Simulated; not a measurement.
Isolated molecules relaxed with PBE0-D4/def2-TZVP; ΔE leaves out vibrations. CCSD(T)/CBS is the MP2 limit (def2-TZVPP, def2-QZVPP) plus CCSD(T) − MP2 in def2-TZVPP, frozen cores. Double bonds are as drawn, so ΔE can hold a change between cis and trans. Functionals use def2-TZVPP. One conformer a species, not always the lowest.

`CC/C=C\CC` + `NC(O)(F)F` → `CNC(O)(F)F` + `C/C=C\CC`  (substitution at a C–C bond)

| level | ΔE (kcal/mol) |
| --- | --- |
| revPBE-D4 | 5.9 |
| CAM-B3LYP-D4 | 5.5 |
| HF/def2-TZVPP | 5.7 |
| MP2/def2-QZVPP | 7.0 |

Question: What does CCSD(T)/CBS give? (Estimate.)

Answer: Computed: +6.3 kcal/mol. The listed levels differ from it by -0.4, -0.8, -0.6, 0.7 kcal/mol.

Largest T1 diagnostic among the species: 0.011.

Leaving LDA and LC-ωPBE aside and taking each functional with its dispersion term where it has one, the values, not all of them listed here, spread over 0.9 kcal/mol, from BLYP-D4 to PBE-QIDH. At CCSD(T), def2-SVP lies −0.9 kcal/mol from the extrapolated value and def2-TZVPP −0.1 kcal/mol.

CCSD(T)/CBS has its own doubt, a few kJ/mol and more with outer-core shells, so smaller differences from it don't rank the levels.

Wall times of runs on species here: CCSD(T)/def2-TZVPP single point (4 runs), 12 s to 6.7 min each. They ran on 2 to 4 threads of various AMD EPYC, Arm Neoverse and Intel Xeon processors, plus one NVIDIA H100 GPU for one of the runs. Shared hosts and GPUs; development build.
